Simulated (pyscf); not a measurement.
## Concerted two-bond exchange: `[SiH3][SiH3]` + `[F][C][F]` [singlet] -> `[F][SiH2][SiH3]` + `[CH][F]` [singlet]

Gas phase, singlet surface, charge 0. Bonds broken: Si1–H3, F9–C10. Bonds formed: Si1–F9, H3–C10. Optimised with ωB97X-D3(BJ)/def2-SVP in PySCF.

Transition state (Å):

```xyz
11

Si     0.4436     0.2880    -0.0906
Si    -1.6279     0.5531     0.9903
H      0.4294     2.0066    -0.3041
H      0.3100    -0.8386    -1.0449
H      1.5715     0.1754     0.8644
H     -1.5120     1.6043     2.0423
H     -2.0420    -0.7411     1.6105
H     -2.6433     0.9690    -0.0190
F      1.7109     1.0209    -1.5492
C      0.8154     2.2423    -1.4366
F     -0.2215     1.8806    -2.2262
```

One imaginary mode, 345i cm⁻¹; descent along it reached the two sides named.

| bond | change | reactant side (Å) | saddle | product side |
|---|---|---|---|---|
| Si1–H3 | breaks | 1.492 | 1.732 | 3.5 |
| F9–C10 | breaks | 1.296 | 1.519 | 2.585 |
| Si1–F9 | forms | 4.1 | 2.067 | 1.646 |
| H3–C10 | forms | 3.3 | 1.220 | 1.128 |

Electronic energies relative to the separated reactants (eV):

```
level                   barrier  reaction energy  reverse barrier
----------------------  -------  ---------------  ---------------
ωB97X-D3(BJ)/def2-TZVP     1.43            -0.30             1.73
PBE/def2-TZVP              1.09            -0.13             1.22
r²SCAN/def2-TZVP           1.13            -0.21             1.34
B3LYP-D3(BJ)/def2-TZVP     1.33            -0.35             1.68
PBE0-D3(BJ)/def2-TZVP      1.23            -0.21             1.43
M06-2X/def2-TZVP           1.35            -0.39             1.74
ωB97M-D3(BJ)/def2-TZVP     1.44            -0.30             1.75
HF/def2-TZVP               2.38            -0.51             2.90
```

With ωB97M-D3(BJ)/def2-TZVP energies and thermal terms (ideal gas, 1 atm, RRHO with modes under 100 cm⁻¹ raised to 100, one conformer, R ln 2 for chiral ones without a mode under 150 cm⁻¹), in eV:

| T (K) | ΔH‡ | ΔG‡ | ΔH | ΔG |
|---|---|---|---|---|
| 298 | 1.50 | 1.97 | -0.26 | -0.32 |
| 600 | 1.51 | 2.44 | -0.26 | -0.39 |
| 900 | 1.53 | 2.91 | -0.26 | -0.45 |
| 1200 | 1.56 | 3.36 | -0.27 | -0.51 |

One saddle was located; it need not be the lowest between these sides. A restricted singlet here is unstable towards spin polarisation, as is usual where a triplet lies low; its energy is less safe.
